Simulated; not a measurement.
An input:

```yaml
crystal:
  lattice:
    - [-1.9539839263, 1.9572226496, 1.5901134306]
    - [1.9572226496, -1.9539839263, 1.5901134306]
    - [1.9533191275, 1.9533191275, -1.5861875539]
  atoms:
    - { symbol: Pa, position: [0.0, 0.0, 0.0] }
hamiltonian:
  xc: blyp
  pseudopotentials:
    kind: paw
    paw:
      Pa: "pseudopotentials/Pa.paw"
basis:
  ecutwfc: 420
  fft_grid_basis: typed
kpoints:
  mp_grid: { grid: [21, 21, 19], shift: [0, 0, 0] }
magnetization:
  spin_polarized: false
scf:
  occupations: { method: fermi_dirac, width: 0.1 }
```

and its output:

```
band count auto-derived: 16 (N_el = 13.0; filled up to band 7; 11 by the electrons, moments and atoms)
Engine: dft, x86_64-unknown-linux-gnu
Pseudopotentials: kind: paw
Pseudopotential: Pa, paw, valence charge 13, recommended cutoff 420 eV (normal) 
Functional definition: BLYP
  parameter beta = 0.0042
  parameter a = 0.04918
  parameter b = 0.132
  parameter c = 0.2533
  parameter d = 0.349
  exchange = b88_x(beta = beta)
  correlation = lyp_c(a = a, b = b, c = c, d = d)
Crystal: 1 atoms, lattice volume = 24.317 Å³
Basis set: ecut = 420 eV, 493 PW (Γ), exchange–correlation on 48×48×48 points (8 copies of the dense FFT grid, shifted against one another)
Bands: 16, of which v1, the nominal top of the filled ones, is band 7 counted from 1 (6 counted from 0)
Symmetry: 4 space group operations
Space group: C2/m (ITA 12), of the structure as read, at distance tolerance 2.9e-5 Å
k-points: 2200 of 8379
Non-local potential: Pa, projectors of the file, l = 0: 3, l = 1: 2, l = 2: 2, l = 3: 3
PAW form: soft (Blöchl's): semilocal exchange-correlation on the pseudo side does not see the compensation charge
PAW frozen core: Pa, regenerated for the run's functional, and the local potential with it (the file was generated under x = pbe(κ = 0.804, μ = 0.2195149727645171), c = pbe(β = 0.06672455060314922))
PAW one-centre angular grid: Pa, 590 points (default); XC on 64 Gauss nodes
Initial density: superposition of atomic densities (neutral atoms: chi_scale 0, normalization atom), corrected by the library's trained network
Initial wavefunctions: pseudopotential atomic-orbital guess
Functional: x = b88, c = lyp
SCF iter   1: F=—  HF=-13679.728882 eV  |F-HF|=—  |Δ(HF+E_count)|=         —  Δρ=1.50e-2  dr2=4.40e-2  ethr=1.77e-3  ⟨swp⟩=5.7  Hψ=204753  notcnv=0
SCF iter   2: F=—  HF=-13679.733677 eV  |F-HF|=—  |Δ(HF+E_count)|=   4.80e-3  Δρ=1.02e-2  dr2=2.40e-2  ethr=3.38e-4  ⟨swp⟩=1.0  Hψ=52800  notcnv=0
SCF iter   3: F=—  HF=-13679.733670 eV  |F-HF|=—  |Δ(HF+E_count)|=   7.10e-6  Δρ=1.82e-3  dr2=7.28e-4  ethr=1.85e-4  ⟨swp⟩=2.9  Hψ=65690  notcnv=0
SCF iter   4: F=—  HF=-13679.733542 eV  |F-HF|=—  |Δ(HF+E_count)|=   1.28e-4  Δρ=6.57e-4  dr2=7.91e-5  ethr=5.60e-6  ⟨swp⟩=2.6  Hψ=50424  notcnv=0
SCF iter   5: F=—  HF=-13679.733527 eV  |F-HF|=—  |Δ(HF+E_count)|=   1.47e-5  Δρ=3.88e-5  dr2=2.28e-7  ethr=6.09e-7  ⟨swp⟩=2.1  Hψ=46859  notcnv=0
SCF iter   6: F=-13679.733527 eV  HF=-13679.733527 eV  |F-HF|=6.40e-9  |Δ(HF+E_count)|=   1.17e-7  Δρ=1.09e-5  dr2=1.54e-8  ethr=7.69e-10  ⟨swp⟩=2.4  Hψ=60533  notcnv=0
SCF 1 converged in 6 iterations: F = -13679.733527 eV  dr2 = 1.54e-8
SCF converged after 6 iterations
Free energy (F): -13679.733527 eV
Harris-Foulkes:  -13679.733527 eV  (|F-HF|=6.40e-9)
Internal energy: -13679.652718 eV  (E = F + TS)
E sigma→0 (E₀):  -13679.693123 eV
Entropy (-TS):   -0.080809 eV (-80.809 meV/atom)
Fermi energy:    21.224500 eV
--- Per-component energies (eV) ---
  E_band       = 76.645903
  E_kinetic    = 253.528039
  E_local      = -276.389783  (includes V_loc(G=0)·N_el)
  E_nonlocal   = 191.699520
  E_hartree    = 92.348420
  E_xc         = -232.213271
  E_vxc        = -175.262121  (∫ρ·V_xc dr)
  E_paw        = -12497.809068  (= ΣΔE_a)
  E_vpaw       = -101.624682  (= ΣTr[D̂ρ^β])
  E_aug_tail   = 0.000003  (compensation charges beyond the density's cutoff)
  E_ewald      = -1210.926045
  E_core_change = 0.109466  (= ΣΔE_core)
  E_smearing   = -0.080809  (= −TS)
  E_closure    = 0.000000  (closes the sum)
  Σ components = -13679.733527   (vs F -13679.733527, Δ=0.00e0)
```

Cost: the run behind this took 6.3 s (wall time) on 4 threads (processor not recorded). The program was a development build.
